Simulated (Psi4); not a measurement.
# AlSiH4Cl (SMILES [SiH3][AlH][Cl]): CCSD(T)/aug-cc-pVDZ

Aim: the energy change on altering one bond length of AlSiH4Cl at CCSD(T)/aug-cc-pVDZ, from 2 runs. 

The calculation is run with Psi4 1.11.

### 1 The molecule

The species is AlSiH4Cl (7 atoms), meant as a singlet with charge 0. As SMILES, `[SiH3][AlH][Cl]`. Geometry: relaxed at PBE0-D4/def2-TZVP.

Bond lengths: Si1–Al2 2.446 Å, Al2–Cl3 2.104 Å, Si1–H4 1.490 Å, Si1–H5 1.490 Å, Si1–H6 1.489 Å, Al2–H7 1.581 Å. Angles: Si1–Al2–Cl3 116.2°, Si1–Al2–H7 127.5°, Cl3–Al2–H7 116.3°, Al2–Si1–H4 110.2°, Al2–Si1–H5 110.2°, Al2–Si1–H6 112.2°, H4–Si1–H5 107.8°, H4–Si1–H6 108.2°, H5–Si1–H6 108.1°.

### 2 A single-point energy at CCSD(T)/aug-cc-pVDZ

File run.py:

```python
import psi4

psi4.set_memory('1600 MB')
psi4.set_num_threads(1)
psi4.set_output_file('psi4.out', False)

mol = psi4.geometry("""
Si
Al 1 2.44613
Cl 2 2.1043 1 116.23486
H 1 1.489843 2 110.21099 3 59.01049
H 1 1.489859 4 107.81334 2 120.29884
H 1 1.489352 4 108.15632 5 116.71558
H 2 1.580664 3 116.26652 1 -179.98707
symmetry c1
""")

psi4.set_options({
    'basis': 'aug-cc-pVDZ',
    'puream': True,
    'e_convergence': 1e-09,
    'd_convergence': 1e-08,
    'scf_type': 'pk',
    'num_frozen_docc': 15,
})

energy_value, wavefunction = psi4.energy("ccsd(t)", molecule=mol, return_wfn=True)
print(f'total energy {energy_value:.8f} hartree = {energy_value * 27.211386:.5f} eV')
for k, v in sorted(psi4.core.scalar_variables().items()):
    print(f'{k:45s} {v:18.10f}')
```

Command:

```
$ python run.py
```

psi4.out:

```text
Psi4 1.11 release

   => Loading Basis Set <=

    Name: AUG-CC-PVDZ
    Role: ORBITAL
    Keyword: BASIS

         ---------------------------------------------------------
                                   SCF
                              RHF Reference
                        1 Threads,   1525 MiB Core
         ---------------------------------------------------------

  ==> Geometry <==

    Molecular point group: c1
    Full point group: C1

    Geometry (in Angstrom), charge = 0, multiplicity = 1:

       Center              X                  Y                   Z               Mass
    ------------   -----------------  -----------------  -----------------  -----------------
         SI          -0.000013723786     0.689502552924    -1.978510714823    27.976926534650
         AL          -0.000013723786     0.689502552924     0.467619285177    26.981538530000
         CL          -0.000013723786    -1.198032624148     1.397828640814    34.968852682000
         H           -1.198558479164    -0.030357164356    -2.493219002538     1.007825032230
         H            1.209151284874    -0.012857769527    -2.492601951043     1.007825032230
         H           -0.009674398978     2.068432789498    -2.541207306177     1.007825032230
         H            0.000306154310     1.943550777132     1.429836324070     1.007825032230

  Running in c1 symmetry.

  Rotational constants: A =      0.43295  B =      0.06580  C =      0.05828 [cm^-1]
  Rotational constants: A =  12979.50885  B =   1972.73702  C =   1747.05029 [MHz]
  Nuclear repulsion =  164.989928833248484

  Charge       = 0
  Multiplicity = 1
  Electrons    = 48
  Nalpha       = 24
  Nbeta        = 24

  ==> Algorithm <==

  SCF Algorithm Type is PK.
  DIIS enabled.
  MOM disabled.
  Fractional occupation disabled.
  Guess Type is SAD.
  Energy threshold   = 1.00e-09
  Density threshold  = 1.00e-08
  Integral threshold = 1.00e-12

  ==> Primary Basis <==

  Basis Set: AUG-CC-PVDZ
    Blend: AUG-CC-PVDZ
    Number of shells: 53
    Number of basis functions: 117
    Number of Cartesian functions: 123
    Spherical Harmonics?: true
    Max angular momentum: 2

  ==> Integral Setup <==

  Using in-core PK algorithm.
   Calculation information:
      Number of atoms:                   7
      Number of AO shells:              53
      Number of primitives:            187
      Number of atomic orbitals:       123
      Number of basis functions:       117

      Integral cutoff                 1.00e-12
      Number of threads:                 1

  Performing in-core PK
  Using 47658312 doubles for integral storage.
  We computed 1000462 shell quartets total.
  Whereas there are 1024596 unique shell quartets.

  ==> DiskJK: Disk-Based J/K Matrices <==

    J tasked:                  Yes
    K tasked:                  Yes
    wK tasked:                  No
    Memory [MiB]:             1144
    Schwarz Cutoff:          1E-12

  Minimum eigenvalue in the overlap matrix is 3.4669265909E-04.
  Reciprocal condition number of the overlap matrix is 4.0440240239E-05.
    Using symmetric orthogonalization.

  ==> Pre-Iterations <==

  SCF Guess: Superposition of Atomic Densities via on-the-fly atomic UHF (no occupation information).

   -------------------------
    Irrep   Nso     Nmo
   -------------------------
     A        117     117
   -------------------------
    Total     117     117
   -------------------------

  ==> Iterations <==

                        Total Energy        Delta E     RMS |[F,P]|

   @RHF iter SAD:  -991.98133352219077   -9.91981e+02   0.00000e+00
   @RHF iter   1:  -992.70106220061632   -7.19729e-01   1.68829e-03 DIIS/ADIIS
   @RHF iter   2:  -992.74091084782583   -3.98486e-02   5.52746e-04 DIIS/ADIIS
   @RHF iter   3:  -992.74534777376357   -4.43693e-03   1.87865e-04 DIIS/ADIIS
   @RHF iter   4:  -992.74627674033582   -9.28967e-04   3.70491e-05 DIIS
   @RHF iter   5:  -992.74631412624933   -3.73859e-05   8.77964e-06 DIIS
   @RHF iter   6:  -992.74631606783657   -1.94159e-06   1.80495e-06 DIIS
   @RHF iter   7:  -992.74631615062151   -8.27849e-08   4.61300e-07 DIIS
   @RHF iter   8:  -992.74631615613043   -5.50892e-09   1.04966e-07 DIIS
   @RHF iter   9:  -992.74631615644648   -3.16049e-10   1.71785e-08 DIIS
   @RHF iter  10:  -992.74631615645387   -7.38964e-12   3.51923e-09 DIIS
  Energy and wave function converged.

  ==> Post-Iterations <==

    Orbital Energies [Eh]
    ---------------------

    Doubly Occupied:

       1A   -104.816836     2A    -68.782169     3A    -58.524147
       4A    -10.545291     5A     -8.012190     6A     -8.010272
       7A     -8.010014     8A     -6.131209     9A     -4.935978
      10A     -4.237105    11A     -4.237089    12A     -4.236889
      13A     -3.250670    14A     -3.249485    15A     -3.247487
      16A     -1.078083    17A     -0.725258    18A     -0.575611
      19A     -0.494957    20A     -0.486802    21A     -0.478029
      22A     -0.467386    23A     -0.466024    24A     -0.381869

    Virtual:

      25A      0.015614    26A      0.028904    27A      0.032884
      28A      0.037680    29A      0.049771    30A      0.067833
      31A      0.073468    32A      0.077105    33A      0.086207
      34A      0.094047    35A      0.094615    36A      0.107830
      37A      0.116383    38A      0.131626    39A      0.142716
      40A      0.150970    41A      0.163952    42A      0.169691
      43A      0.180297    44A      0.185711    45A      0.190874
      46A      0.218381    47A      0.228806    48A      0.230327
      49A      0.257006    50A      0.274131    51A      0.282807
      52A      0.288344    53A      0.303447    54A      0.320786
      55A      0.331643    56A      0.364188    57A      0.370852
      58A      0.371423    59A      0.404805    60A      0.418035
      61A      0.422418    62A      0.425145    63A      0.427096
      64A      0.439074    65A      0.457656    66A      0.465201
      67A      0.484646    68A      0.501825    69A      0.518395
      70A      0.550104    71A      0.560767    72A      0.575381
      73A      0.576737    74A      0.591088    75A      0.607404
      76A      0.641351    77A      0.653047    78A      0.672303
      79A      0.688353    80A      0.702812    81A      0.741233
      82A      0.752961    83A      0.755019    84A      0.779021
      85A      0.819427    86A      0.841661    87A      0.842133
      88A      0.926227    89A      0.946023    90A      0.981518
      91A      1.004405    92A      1.009462    93A      1.045918
      94A      1.085952    95A      1.179178    96A      1.189145
      97A      1.263919    98A      1.385280    99A      1.410075
     100A      1.456946   101A      1.467692   102A      1.482153
     103A      1.512982   104A      1.533180   105A      1.615375
     106A      1.788769   107A      1.889989   108A      1.919807
     109A      1.925299   110A      1.983159   111A      2.013887
     112A      2.117699   113A      2.118861   114A      2.164795
     115A      2.183741   116A      2.307439   117A      2.326850

    Final Occupation by Irrep:
              A
    DOCC [    24 ]
    NA   [    24 ]
    NB   [    24 ]

  @RHF Final Energy:  -992.74631615645387

   => Energetics <=

    Nuclear Repulsion Energy =            164.9899288332484844
    One-Electron Energy =               -1704.7107921527999679
    Two-Electron Energy =                 546.9745471630975544
    Total Energy =                       -992.7463161564538723

Computation Completed

Properties will be evaluated at   0.000000,   0.000000,   0.000000 [a0]

Properties computed using the SCF density matrix

 Multipole Moments:

 ------------------------------------------------------------------------------------
     Multipole            Electronic (a.u.)      Nuclear  (a.u.)        Total (a.u.)
 ------------------------------------------------------------------------------------

 L = 1.  Multiply by 2.5417464519 to convert [e a0] to [Debye]
 Dipole X            :         -0.0015475            0.0011730           -0.0003745
 Dipole Y            :         -3.6523635            4.1928921            0.5405286
 Dipole Z            :          7.1863148           -7.4723633           -0.2860485
 Magnitude           :                                                    0.6115513

 ------------------------------------------------------------------------------------

	total time  =         12 seconds =       0.20 minutes
 MINTS: Wrapper to libmints.

   Calculation information:
      Number of threads:                 1
      Number of atoms:                   7
      Number of AO shells:              53
      Number of SO shells:              53
      Number of primitives:            187
      Number of atomic orbitals:       123
      Number of basis functions:       117

      Number of irreps:                  1
      Integral cutoff                 1.00e-12
      Number of functions per irrep: [ 117 ]

 OEINTS: Overlap, kinetic, potential, dipole, and quadrupole integrals
         stored in file 35.

      Computing two-electron integrals...done
      Computed 19823536 non-zero two-electron integrals.
        Stored in file 33.

	Wfn Parameters:
	--------------------
	Wavefunction         = CCSD_T
	Number of irreps     = 1
	Number of MOs        = 117
	Number of active MOs = 102
	AO-Basis             = NONE
	Semicanonical        = false
	Reference            = RHF
	Print Level          = 1

	IRREP	# MOs	# FZDC	# DOCC	# SOCC	# VIRT	# FZVR
	-----	-----	------	------	------	------	------
	 A	   117	    15	    9	    0	    93	    0
	Transforming integrals...
	IWL integrals will be deleted.
	(OO|OO)...
	Presorting SO-basis two-electron integrals.
	Sorting File: SO Ints (nn|nn) nbuckets = 1
	Constructing frozen core operators
	Starting first half-transformation.
	Sorting half-transformed integrals.
	First half integral transformation complete.
	Starting second half-transformation.
	Two-electron integral transformation complete.
	(OO|OV)...
	Starting second half-transformation.
	Two-electron integral transformation complete.
	(OO|VV)...
	Starting second half-transformation.
	Two-electron integral transformation complete.
	(OV|OO)...
	Starting first half-transformation.
	Sorting half-transformed integrals.
	First half integral transformation complete.
	Starting second half-transformation.
	Two-electron integral transformation complete.
	(OV|OV)...
	Starting second half-transformation.
	Two-electron integral transformation complete.
	(OV|VV)...
	Starting second half-transformation.
	Two-electron integral transformation complete.
	(VV|OO)...
	Starting first half-transformation.
	Sorting half-transformed integrals.
	First half integral transformation complete.
	Starting second half-transformation.
	Two-electron integral transformation complete.
	(VV|OV)...
	Starting second half-transformation.
	Two-electron integral transformation complete.
	(VV|VV)...
	Starting second half-transformation.
	Two-electron integral transformation complete.
	Frozen core energy     =  -1111.20847381485396

	Size of irrep 0 of <ab|cd> integrals:     74.805 (MW) /    598.442 (MB)
	Total:                                    74.805 (MW) /    598.442 (MB)

	Size of irrep 0 of <ia|bc> integrals:      7.239 (MW) /     57.914 (MB)
	Total:                                     7.239 (MW) /     57.914 (MB)

	Size of irrep 0 of tijab amplitudes:       0.701 (MW) /      5.605 (MB)
	Total:                                     0.701 (MW) /      5.605 (MB)

	Nuclear Rep. energy          =    164.98992883324848
	SCF energy                   =   -992.74631615645387
	One-electron energy          =    -82.74750489451853
	Two-electron energy          =     36.21973371967791
	Reference energy             =   -992.74631615644603

	total time  =         12 seconds =       0.20 minutes
            **************************
            *                        *
            *        CCENERGY        *
            *                        *
            **************************

    Nuclear Rep. energy (wfn)     =  164.989928833248484
    SCF energy          (wfn)     = -992.746316156453872
    Reference energy    (file100) = -992.746316156446028

    Input parameters:
    -----------------
    Wave function   =     CCSD_T
    Reference wfn   =     RHF
    Brueckner       =     No
    Memory (Mbytes) =     1600.0
    Maxiter         =     50
    R_Convergence   =     1.0e-07
    E_Convergence   =     1.0e-09
    Restart         =     Yes
    DIIS            =     Yes
    AO Basis        =     NONE
    ABCD            =     NEW
    Cache Level     =     2
    Cache Type      =     LOW
    Print Level     =     1
    Num. of threads =     1
    # Amps to Print =     10
    Print MP2 Amps? =     No
    Analyze T2 Amps =     No
    Print Pair Ener =     No
    Local CC        =     No
    SCS-MP2         =     False
    SCSN-MP2        =     False
    SCS-CCSD        =     False

MP2 correlation energy -0.3182323104179090
                Solving CC Amplitude Equations
                ------------------------------
  Iter             Energy              RMS        T1Diag      D1Diag    New D1Diag    D2Diag
  ----     ---------------------    ---------   ----------  ----------  ----------   --------
     0        -0.318232310417909    0.000e+00    0.000000    0.000000    0.000000    0.131445
     1        -0.355241480803280    7.101e-02    0.007382    0.016345    0.016345    0.155923
     2        -0.367825720355298    2.367e-02    0.010005    0.021335    0.021335    0.167061
     3        -0.368808461788297    7.198e-03    0.011308    0.025064    0.025064    0.168798
     4        -0.368800488537230    2.632e-03    0.011919    0.026831    0.026831    0.169372
     5        -0.368794441195165    7.752e-04    0.012080    0.027444    0.027444    0.169424
     6        -0.368794301856522    2.581e-04    0.012128    0.027653    0.027653    0.169412
     7        -0.368795213007138    7.346e-05    0.012135    0.027703    0.027703    0.169403
     8        -0.368795936734556    2.619e-05    0.012136    0.027721    0.027721    0.169401
     9        -0.368795928562320    9.045e-06    0.012136    0.027728    0.027728    0.169401
    10        -0.368795864860489    3.225e-06    0.012136    0.027730    0.027730    0.169401
    11        -0.368795852350147    1.192e-06    0.012136    0.027731    0.027731    0.169401
    12        -0.368795846902510    3.861e-07    0.012136    0.027731    0.027731    0.169401
    13        -0.368795854684215    1.367e-07    0.012136    0.027731    0.027731    0.169401
    14        -0.368795858067725    5.217e-08    0.012136    0.027731    0.027731    0.169401
    15        -0.368795858838747    1.654e-08    0.012136    0.027731    0.027731    0.169401
    16        -0.368795858809043    6.307e-09    0.012136    0.027731    0.027731    0.169401

    Iterations converged.

    Largest TIA Amplitudes:
              4   0         0.0157707280
              6   0        -0.0132790805
              4   4         0.0115922046
              3  16        -0.0092662077
              8  23        -0.0085601525
              3  12        -0.0082811409
              6  19        -0.0080244557
              8  21         0.0078531171
              8   5         0.0075356147
              2  13        -0.0075282847

    Largest TIjAb Amplitudes:
      6   6  65  65        -0.0220872866
      8   8  12  12        -0.0200367989
      6   6  44  44        -0.0168378289
      5   5  23  23        -0.0123416455
      8   8  12  25         0.0119582272
      8   8  25  12         0.0119582272
      4   4  26  26        -0.0119495259
      7   7  42  42        -0.0118338447
      4   4  19  19        -0.0116209620
      4   4  66  66        -0.0116030287

    SCF energy       (wfn)                    = -992.746316156453872
    Reference energy (file100)                = -992.746316156446028

    Opposite-spin MP2 correlation energy      =   -0.253747220044892
    Same-spin MP2 correlation energy          =   -0.064485090373017
    Singles MP2 correlation energy            =   -0.000000000000000
    MP2 correlation energy                    =   -0.318232310417909
      * MP2 total energy                      = -993.064548466863926

    Opposite-spin CCSD correlation energy     =   -0.304479006183829
    Same-spin CCSD correlation energy         =   -0.064316852625214
    Singles CCSD correlation energy           =    0.000000000000000
    CCSD correlation energy                   =   -0.368795858809043
      * CCSD total energy                     = -993.115112015255022

            **************************
            *                        *
            *        CCTRIPLES       *
            *                        *
            **************************

    Wave function   =    CCSD_T
    Reference wfn   =      RHF

    Nuclear Rep. energy (wfn)                =  164.989928833248484
    SCF energy          (wfn)                = -992.746316156453872
    Reference energy    (file100)            = -992.746316156446028
    CCSD energy         (file100)            =   -0.368795858809043
    Total CCSD energy   (file100)            = -993.115112015255022

    Number of ijk index combinations:              165
    Approx. words needed per explicit thread:         3217428
    Number of threads for explicit ijk threading:    1

    MKL num_threads set to 1 for explicit threading.

    (T) energy                                =   -0.009836656914663
      * CCSD(T) total energy                  = -993.124948672169694
```

The script printed:

```text
total energy -993.12494867 hartree = -27024.30632 eV
(T) CORRECTION ENERGY                              -0.0098366569
CC D1 DIAGNOSTIC                                    0.0277310385
CC D2 DIAGNOSTIC                                    0.1694007787
CC NEW D1 DIAGNOSTIC                                0.0277310385
CC T1 DIAGNOSTIC                                    0.0121360921
CCSD CORRELATION ENERGY                            -0.3687958588
CCSD DOUBLES ENERGY                                -0.3687958588
CCSD ITERATIONS                                    16.0000000000
CCSD OPPOSITE-SPIN CORRELATION ENERGY              -0.3044790062
CCSD SAME-SPIN CORRELATION ENERGY                  -0.0643168526
CCSD SINGLES ENERGY                                 0.0000000000
CCSD TOTAL ENERGY                                -993.1151120153
CCSD(T) CORRELATION ENERGY                         -0.3786325157
CCSD(T) TOTAL ENERGY                             -993.1249486722
CURRENT CORRELATION ENERGY                         -0.3786325157
CURRENT ENERGY                                   -993.1249486722
CURRENT REFERENCE ENERGY                         -992.7463161565
DD SOLVATION ENERGY                                 0.0000000000
HF KINETIC ENERGY                                 992.7451891284
HF POTENTIAL ENERGY                             -1985.4915052848
HF TOTAL ENERGY                                  -992.7463161565
HF VIRIAL RATIO                                     2.0000011353
MP2 CORRELATION ENERGY                             -0.3182323104
MP2 DOUBLES ENERGY                                 -0.3182323104
MP2 OPPOSITE-SPIN CORRELATION ENERGY               -0.2537472200
MP2 SAME-SPIN CORRELATION ENERGY                   -0.0644850904
MP2 SINGLES ENERGY                                 -0.0000000000
MP2 TOTAL ENERGY                                 -993.0645484669
NUCLEAR REPULSION ENERGY                          164.9899288332
ONE-ELECTRON ENERGY                             -1704.7107921528
PCM POLARIZATION ENERGY                             0.0000000000
PE ENERGY                                           0.0000000000
SCF ITERATION ENERGY                             -992.7463161565
SCF ITERATIONS                                     10.0000000000
SCF TOTAL ENERGY                                 -992.7463161565
TWO-ELECTRON ENERGY                               546.9745471631
```

It took 63 s on 1 thread of INTEL XEON PLATINUM 8581C at 2.10GHz (Emerald Rapids), shared host; peak memory 1.3 GiB.

(Continued in part 2 of 2.)
